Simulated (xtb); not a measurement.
**GFN1-xTB run of doublet C3H6F2O+**

Wanted: energy and forces of doublet C3H6F2O+. 

Program for the calculation: xtb 6.7.1.

10 further runs of the same task are left out: 10 set aside as unsound or not needed.

### 1 The molecule

The species is C3H6F2O+ (12 atoms), meant as a doublet with charge +1. SMILES of the parent species: `CC(F)OCF`. Geometry: relaxed at PBE0-D4/def2-TZVP. This is one conformer, not always the lowest. That shape belongs to the parent species and isn't relaxed for this state.

Bond lengths: C1–C2 1.497 Å, C2–F3 1.385 Å, C2–O4 1.390 Å, O4–C5 1.378 Å, C5–F6 1.377 Å, C1–H7 1.090 Å, C1–H8 1.091 Å, C1–H9 1.090 Å, C2–H10 1.095 Å, C5–H11 1.094 Å, C5–H12 1.090 Å. Some angles: C1–C2–F3 109.6°, C1–C2–O4 108.9°, F3–C2–O4 108.7°, C2–O4–C5 114.9°, O4–C5–F6 110.5°, C1–C2–H10 113.0°, F3–C2–H10 106.0°, O4–C2–H10 110.6°, C2–C1–H7 109.9°, C2–C1–H8 109.5°.

### 2 Energy and gradient at GFN1-xTB

Contents of coord:

```
$coord angs
    -1.6486000    -0.7229000     0.0538000  C
    -0.2039000    -0.4222000     0.3078000  C
     0.0110000    -0.2943000     1.6701000  F
     0.1204000     0.7798000    -0.3096000  O
     1.4682000     1.0626000    -0.3574000  C
     2.0878000     0.2929000    -1.3168000  F
    -1.9365000    -1.6312000     0.5829000  H
    -2.2604000     0.1094000     0.4044000  H
    -1.8147000    -0.8624000    -1.0148000  H
     0.4655000    -1.2211000    -0.0295000  H
     1.9639000     0.8551000     0.5956000  H
     1.5656000     2.1091000    -0.6468000  H
$end
```

Launch:

```console
$ xtb -c 1 --uhf 1 --grad --json --gfn 1 --parallel 1 -- coord > out.txt
```

Standard output:

```text
* xtb version 6.7.1
[...]
          :  # basis functions                  36          :
[...]
          :  # electrons                        37          :
[...]
          :  Hamiltonian                  GFN1-xTB          :
[...]
          :  net charge                          1          :
          :  unpaired electrons                  1          :
[...]
   *** convergence criteria satisfied after 17 iterations ***
[...]
         ::                     SUMMARY                     ::
         :::::::::::::::::::::::::::::::::::::::::::::::::::::
         :: total energy             -23.977684585590 Eh    ::
         :: gradient norm              0.076810239055 Eh/a0 ::
         :: HOMO-LUMO gap             10.034290159345 eV    ::
         ::.................................................::
         :: SCC energy               -24.120421701952 Eh    ::
         :: -> electrostatic           0.186573723700 Eh    ::
         :: repulsion energy           0.145845753444 Eh    ::
         :: dispersion energy         -0.003108637083 Eh    ::
         :: halogen bond corr.         0.000000000000 Eh    ::
         :: add. restraining           0.000000000000 Eh    ::
         :: total charge               1.000000000000 e     ::
         :::::::::::::::::::::::::::::::::::::::::::::::::::::
[...]
        19        1.0489           -0.7220219             -19.6472 (HOMO)
        20                         -0.3532685              -9.6129 (LUMO)
[...]
     #   Z sym  total        # sym  WBO       # sym  WBO       # sym  WBO
 ---------------------------------------------------------------------------
     1   6 C    3.918 --     9 H    0.969     2 C    0.965     7 H    0.956
                             8 H    0.855
     2   6 C    3.774 --     4 O    0.975     1 C    0.965     3 F    0.925
                            10 H    0.818
     3   9 F    1.176 --     2 C    0.925
     4   8 O    2.183 --     5 C    0.995     2 C    0.975
     5   6 C    3.766 --     4 O    0.995     6 F    0.935    11 H    0.872
                            12 H    0.869
     6   9 F    1.181 --     5 C    0.935
     7   1 H    0.985 --     1 C    0.956
     8   1 H    0.958 --     1 C    0.855
     9   1 H    0.988 --     1 C    0.969
    10   1 H    0.958 --     2 C    0.818
[...]
          | TOTAL ENERGY              -23.977684585590 Eh   |
          | GRADIENT NORM               0.076810239055 Eh/α |
          | HOMO-LUMO GAP              10.034290159345 eV   |
           -------------------------------------------------
[...]
```

Standard error:

```text
normal termination of xtb
```

Wall time 0.034 s (1 thread of Intel Xeon Platinum 8488C (Sapphire Rapids), shared host).

### 3 Outcome

Level: GFN1-xTB.

| quantity | value |
| --- | --- |
| total energy | -23.97768 Eh |
| HOMO energy (partly filled) | -19.65 eV |
| LUMO energy | -9.61 eV |
| dispersion energy | -8.16 kJ/mol |
| largest force on an atom | 2.307 eV/Å |

What this shows: Mulliken charges run from -0.37 on O4 to +0.46 on C2.
